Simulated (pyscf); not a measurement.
Optimised with ωB97X-D3(BJ)/def2-SVP in PySCF.

Question: PBE/def2-TZVP puts the barrier of F–CH•–O–Si(F)(F)–F (SMILES F[CH]O[Si](F)(F)F) + HF (SMILES F) -> F–CH(F)–O–Si(F)(F)–F (SMILES FC(F)O[Si](F)(F)F) + H• (SMILES [H]) (atom transfer; doublet surface; F–H broken, C–F formed) at 35.9 kcal/mol and the reaction energy at +12.3 kcal/mol, from the separated reactants. What do r²SCAN/def2-TZVP, M06-2X/def2-TZVP, ωB97M-D3(BJ)/def2-TZVP give on the same structures?

Answer: r²SCAN: ΔE‡ = 38.6 kcal/mol, ΔE = +13.4 kcal/mol; M06-2X: ΔE‡ = 48.8 kcal/mol, ΔE = +10.9 kcal/mol; ωB97M-D3(BJ): ΔE‡ = 47.9 kcal/mol, ΔE = +11.8 kcal/mol. PBE's barrier lies under all of them, by 2.7 to 12.9 kcal/mol. Its reaction energy lies among theirs. One saddle was located; it need not be the lowest between these sides. The angle at the transferred F is 178°.
